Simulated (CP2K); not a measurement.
**AM1 run of AlNH3O (SMILES [NH2][Al][OH])**

What is the energy change on altering one bond length of AlNH3O at AM1? 

The results are computed with CP2K 2026.2.

4 further runs of the same task are left out: 3 that didn't finish, 1 set aside as unsound or not needed. Runs told in other sessions of the task aren't counted.

## 1. Starting point

AlNH3O: 6 atoms, total charge 0, spin state doublet. As SMILES, `[NH2][Al][OH]`. The coordinates come from a PBE0-D4/def2-TZVP relaxation. This is one conformer, not always the lowest.

Bond lengths: N1–Al2 1.769 Å, Al2–O3 1.705 Å, N1–H4 1.009 Å, N1–H5 1.006 Å, O3–H6 0.956 Å. Angles: N1–Al2–O3 116.1°, Al2–N1–H4 124.1°, Al2–N1–H5 125.0°, Al2–O3–H6 122.8°, H4–N1–H5 110.9°.

## 2. A single-point energy at AM1

run.inp reads:

```
&global
    project_name run
    run_type ENERGY
    print_level MEDIUM
&end global

&force_eval
    method Quickstep
    &dft
        charge 0
        multiplicity 2
        lsd T
        &qs
            method AM1
            eps_default 1.0E-10
            &se
                &coulomb
                    cutoff [angstrom] 50
                    rc_range [angstrom] 0
                &end coulomb
                &exchange
                    cutoff [angstrom] 50
                    rc_range [angstrom] 0
                &end exchange
            &end se
        &end qs
        &poisson
            periodic NONE
            poisson_solver ANALYTIC
        &end poisson
        &scf
            scf_guess ATOMIC
            eps_scf 1.0E-07
            max_scf 30
            &ot ON
                minimizer DIIS
                preconditioner FULL_SINGLE_INVERSE
            &end ot
            &outer_scf
                eps_scf 1.0E-07
                max_scf 8
            &end outer_scf
        &end scf
        &print
            &moments
                periodic F
                reference COM
                max_moment 1
            &end moments
            &mo_cubes
                nlumo 1
                nhomo -1
                write_cube F
            &end mo_cubes
            &hirshfeld OFF
            &end hirshfeld
        &end print
    &end dft
    &subsys
        &cell
            abc [angstrom] 13.4 11.5 13
            periodic NONE
        &end cell
        &coord
            N      5.490400     5.871200     5.639200
            Al     7.009500     6.232300     6.470700
            O      7.608400     5.012500     7.501200
            H      4.980000     5.007400     5.742800
            H      5.019600     6.492600     5.003200
            H      8.420000     5.105900     7.996800
        &end coord
    &end subsys
&end force_eval
```

Run with:

```
OMP_NUM_THREADS=1 cp2k.psmp -i run.inp -o run.out
```

Log:

```text
CP2K| version string:                                       CP2K version 2026.2
[...]
 GLOBAL| Method name                                                        CP2K
[...]
 GLOBAL| Run type                                                         ENERGY
[...]
                             - Atoms:                                          6
[...]
                             - Spherical basis functions:                     15
[...]
 Number of electrons:                                                          9
[...]
     1 OT DIIS     0.80E-01    0.0     0.21116298       -19.8315068194 -1.98E+01
[...]
     3 OT DIIS     0.80E-01    0.0     0.00000009       -22.7644711457 -2.40E-12
  *** SCF run converged in     3 steps ***
  Core-core repulsion energy [eV]:                            664.21214954481184
  Core Hamiltonian energy [eV]:                             -1029.92683668568066
  Two-electron integral energy [eV]:                         -507.47615099526570
  Electronic energy [eV]:                                   -1283.66491218331339
  Total energy [eV]:                                         -619.45276263850167
  Atomic reference energy [eV]:                               616.82530638368019
  Heat of formation [kcal/mol]:                               -60.59058544111240
[...]
 SE_DIPOLE| Moment [Debye]         -0.00468635      -0.74203373       0.37970156
 SE_DIPOLE| Derivative [a.u.]       0.00000000       0.00000000       0.00000000
 *** WARNING in qs_scf_post_se.F:140 :: Printing of MO cube files not ***
 *** implemented for Semi-Empirical method.                           ***
 ENERGY| Total FORCE_EVAL ( QS ) energy [hartree]            -22.764471145749944
[...]
```

Run time: 1.9 s. Hardware: 1 thread of Intel Xeon Platinum 8488C (Sapphire Rapids), shared host; peak memory 0.19 GiB.

## 3. The distorted shape at the same level

calc.inp reads:

```
&global
  project calc
  run_type ENERGY
  print_level MEDIUM
&end global
&force_eval
  method Quickstep
  &dft
    multiplicity 2
    uks T
    # Quickstep
    &qs
      method AM1
      eps_default 1.0E-10
      &se
        &coulomb
          cutoff [angstrom] 50
          rc_range [angstrom] 0
        &end coulomb
        &exchange
          cutoff [angstrom] 50
          rc_range [angstrom] 0
        &end exchange
      &end se
    &end qs
    # cluster boundary conditions
    &poisson
      periodic NONE
      poisson_solver ANALYTIC
    &end poisson
    &scf
      scf_guess ATOMIC
      eps_scf 1.0E-07
      max_scf 30
      &ot
        minimizer DIIS
        preconditioner FULL_SINGLE_INVERSE
      &end ot
      &outer_scf
        eps_scf 1.0E-07
        max_scf 8
      &end outer_scf
    &end scf
    &print
      &moments
        periodic F
        reference COM
        max_moment 1
      &end moments
      &mo_cubes
        nlumo 1
        nhomo -1
        write_cube F
      &end mo_cubes
      &hirshfeld OFF
      &end hirshfeld
    &end print
  &end dft
  &subsys
    # box in angstrom
    &cell
      abc 13.8 12 13.5
      periodic NONE
    &end cell
    &coord
      N      5.858915     5.872648     6.143592
      Al     7.378015     6.233748     6.975092
      O      7.976914     5.013948     8.005593
      H      5.348514     5.008848     6.247192
      H      5.011486     6.991152     4.998808
      H      8.788514     5.107347     8.501192
    &end coord
  &end subsys
&end force_eval
```

Run with:

```
OMP_NUM_THREADS=1 cp2k.psmp -i calc.inp -o calc.out
```

Log:

```text
CP2K| version string:                                       CP2K version 2026.2
[...]
 GLOBAL| Method name                                                        CP2K
[...]
 GLOBAL| Run type                                                         ENERGY
[...]
                             - Atoms:                                          6
[...]
                             - Spherical basis functions:                     15
[...]
 Number of electrons:                                                          9
[...]
     1 OT DIIS     0.80E-01    0.0     0.20375049       -19.8582094863 -1.99E+01
[...]
    18 OT DIIS     0.80E-01    0.0     0.00000006       -22.5966271360 -9.13E-13
  *** SCF run converged in    18 steps ***
  Core-core repulsion energy [eV]:                            636.26453685831564
  Core Hamiltonian energy [eV]:                             -1018.52713610387991
  Two-electron integral energy [eV]:                         -465.24579122936211
  Electronic energy [eV]:                                   -1251.15003171856097
  Total energy [eV]:                                         -614.88549486024533
  Atomic reference energy [eV]:                               616.82530638368019
  Heat of formation [kcal/mol]:                                44.73311996523459
[...]
 SE_DIPOLE| Moment [Debye]          0.03691322      -0.79999210       0.43753627
 SE_DIPOLE| Derivative [a.u.]       0.00000000       0.00000000       0.00000000
 *** WARNING in qs_scf_post_se.F:140 :: Printing of MO cube files not ***
 *** implemented for Semi-Empirical method.                           ***
 ENERGY| Total FORCE_EVAL ( QS ) energy [hartree]            -22.596627135965935
[...]
```

Run time: 2.1 s. Hardware: 1 thread of Intel Xeon Platinum 8488C (Sapphire Rapids), shared host; peak memory 0.19 GiB.

## 4. What came out

Level: AM1.

| quantity | value |
| --- | --- |
| first shape: total energy | -22.76447 Eh |
| first shape: dipole moment | 0.83 D |
| first shape: heat of formation | -60.6 kcal/mol |
| distorted shape: total energy | -22.59663 Eh |
| distorted shape: dipole moment | 0.91 D |
| distorted shape: heat of formation | 44.7 kcal/mol |
| energy change with the N1–H5 bond stretched from 1.006 to 1.811 Å | 4.567 eV |

In words: With the N1–H5 bond stretched from 1.006 to 1.811 Å the energy rises by 4.57 eV (441 kJ/mol). The first shape isn't relaxed at this level, so the change isn't measured from a minimum.
